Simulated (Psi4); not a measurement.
**[C2H2F2]+ (SMILES [CH2+][C](F)F): U-wB97M-V/6-311+G(d,p) (sweep point 6)**

Aim: the vertical ionisation energy of [C2H2F2]+ at U-wB97M-V/6-311+G** (sweep point 6), from 2 runs. 

The results are computed with Psi4 1.11.

4 further runs of the same task are left out: 4 set aside as unsound or not needed.

### 1 The structure to begin with

[C2H2F2]+: 6 atoms, total charge +1, spin state doublet. As SMILES, `[CH2+][C](F)F`. The shape is that of a GFN2-xTB optimisation. This is one conformer, not always the lowest.

Bond lengths: C1–C2 1.388 Å, C2–F3 1.276 Å, C2–F4 1.276 Å, C1–H5 1.090 Å, C1–H6 1.090 Å. Angles: C1–C2–F3 123.4°, C1–C2–F4 123.5°, F3–C2–F4 113.1°, C2–C1–H5 120.5°, C2–C1–H6 120.4°, H5–C1–H6 119.1°.

### 2 The energy at U-wB97M-V/6-311+G(d,p) (sweep point 6)

calc.in reads:

```
memory 1600 mb

molecule mol {
  1 2
  C     -0.58815836     1.18652124    -0.47520943
  C      0.50967803    -1.02612129     0.41005167
  F     -0.75912188    -2.88111424     1.28590194
  F      2.88969360    -1.41308050     0.43174573
  H      0.58214903     2.71572541    -1.20447364
  H     -2.63420263     1.41806938    -0.44801627
  units au
  symmetry c1
}

set globals {
  reference uks
  puream true
  scf_type pk
  dft_radial_points 99
  dft_spherical_points 590
  maxiter 150
}

result, w = energy('wb97m-v/6-311+G**', return_wfn=True)
```

Run with:

```console
psi4 calc.in calc.out -n 1
```

calc.out:

```text
[...]
  Running in c1 symmetry.
[...]
  Nuclear repulsion =  118.497687052403251
[...]
  Multiplicity = 2
[...]
  Nalpha       = 16
  Nbeta        = 15
[...]
    Number of basis functions: 100
[...]
   @UKS iter   1:  -276.62197783625010   -6.30896e-02   4.11406e-03 DIIS/ADIIS
[...]
   @UKS iter   9:  -276.69730012753593   -4.32714e-08   5.37366e-07 DIIS
[...]
   @S^2 Observed:                7.521452183E-01
[...]
    Orbital Energies [Eh]
    ---------------------
    Alpha Occupied:
       1A    -25.256257     2A    -25.256103     3A    -10.875663
       4A    -10.704006     5A     -1.755282     6A     -1.688065
       7A     -1.230827     8A     -1.069021     9A     -1.006313
      10A     -0.963294    11A     -0.949729    12A     -0.864598
      13A     -0.854744    14A     -0.840989    15A     -0.816172
      16A     -0.688220
    Alpha Virtual:
      17A     -0.224300    18A     -0.141533    19A     -0.094914
      20A     -0.091966    21A     -0.084920    22A     -0.077566
      23A     -0.051588    24A     -0.034141    25A     -0.021944
[...]
  @UKS Final Energy:  -276.69730012753593
   => Energetics <=
    Nuclear Repulsion Energy =            118.4976870524032506
    One-Electron Energy =                -606.9558414997222826
    Two-Electron Energy =                 234.9967548527641270
    DFT Exchange-Correlation Energy =     -23.3641456514249839
    Empirical Dispersion Energy =           0.0000000000000000
    VV10 Nonlocal Energy =                  0.1282451184439691
    Total Energy =                       -276.6973001275359252
[...]
 Multipole Moments:
 ------------------------------------------------------------------------------------
     Multipole            Electronic (a.u.)      Nuclear  (a.u.)        Total (a.u.)
 ------------------------------------------------------------------------------------
 L = 1.  Multiply by 2.5417464519 to convert [e a0] to [Debye]
 Dipole X            :          1.3554727           -2.0779374           -0.7224647
 Dipole Y            :         -2.7294299            4.1870476            1.4576177
 Dipole Z            :          1.0912430           -1.6742951           -0.5830521
 Magnitude           :                                                    1.7281650
[...]
```

It took 66 s on 1 thread of Intel Xeon 6975P-C (Granite Rapids), shared host; peak memory 0.86 GiB.

### 3 Singlet [C2H2F2]2+, same level

input.dat reads:

```
memory 1600 MB

molecule geom {
  2 1
  C     -0.58815836     1.18652124    -0.47520943
  C      0.50967803    -1.02612129     0.41005167
  F     -0.75912188    -2.88111424     1.28590194
  F      2.88969360    -1.41308050     0.43174573
  H      0.58214903     2.71572541    -1.20447364
  H     -2.63420263     1.41806938    -0.44801627
  units au
  symmetry c1
}

set {
  basis                6-311+G**
  puream               true
  scf_type             pk
  dft_radial_points    99
  dft_spherical_points 590
}

e_tot, wfn = energy("wb97m-v", return_wfn=True)
print_variables()
```

Run with:

```console
psi4 -i input.dat -o output.dat -n 1
```

output.dat:

```text
[...]
  Running in c1 symmetry.
[...]
  Nuclear repulsion =  118.497687052403251
[...]
  Multiplicity = 1
[...]
  Nalpha       = 15
  Nbeta        = 15
[...]
    Number of basis functions: 100
[...]
   @RKS iter   1:  -275.89609830055991    6.62790e-01   4.24537e-03 ADIIS/DIIS
[...]
   @RKS iter   9:  -275.98891630126826   -2.00519e-08   4.17715e-07 DIIS
[...]
    Orbital Energies [Eh]
    ---------------------
    Doubly Occupied:
       1A    -25.558107     2A    -25.557996     3A    -11.202171
       4A    -11.096906     5A     -2.041613     6A     -1.973242
       7A     -1.559972     8A     -1.353096     9A     -1.291800
      10A     -1.259301    11A     -1.236065    12A     -1.161538
      13A     -1.136070    14A     -1.126712    15A     -1.108962
[...]
  @RKS Final Energy:  -275.98891630126826
   => Energetics <=
    Nuclear Repulsion Energy =            118.4976870524032506
    One-Electron Energy =                -597.1345046295543852
    Two-Electron Energy =                 225.6691722821542783
    DFT Exchange-Correlation Energy =     -23.1467291409338074
    Empirical Dispersion Energy =           0.0000000000000000
    VV10 Nonlocal Energy =                  0.1254581346623677
    Total Energy =                       -275.9889163012682616
[...]
 Multipole Moments:
 ------------------------------------------------------------------------------------
     Multipole            Electronic (a.u.)      Nuclear  (a.u.)        Total (a.u.)
 ------------------------------------------------------------------------------------
 L = 1.  Multiply by 2.5417464519 to convert [e a0] to [Debye]
 Dipole X            :          0.7427709           -2.0779374           -1.3351665
 Dipole Y            :         -1.4947079            4.1870476            2.6923397
 Dipole Z            :          0.5970857           -1.6742951           -1.0772093
 Magnitude           :                                                    3.1924508
[...]
```

Wall time 58 s (1 thread of Intel Xeon 6975P-C (Granite Rapids), shared host); peak memory 0.86 GiB.

### 4 Outcome

Level: U-wB97M-V/6-311+G** (sweep point 6).

| quantity | value |
| --- | --- |
| doublet [C2H2F2]+: total energy | -276.69730 Eh |
| doublet [C2H2F2]+: HOMO energy (highest over α and β) | -18.73 eV |
| doublet [C2H2F2]+: LUMO energy (lowest over α and β) | -10.24 eV |
| doublet [C2H2F2]+: ⟨S²⟩ | 0.752 |
| singlet [C2H2F2]2+: total energy | -275.98892 Eh |
| singlet [C2H2F2]2+: HOMO energy | -30.18 eV |
| singlet [C2H2F2]2+: LUMO energy | -19.77 eV |
| singlet [C2H2F2]2+: HOMO–LUMO gap | 10.41 eV |
| vertical ionisation energy (to the singlet dication) | 19.276 eV |

The vertical ionisation energy comes to 19.28 eV (1860 kJ/mol). Only the singlet of the ionised species was computed; a triplet could lie lower.
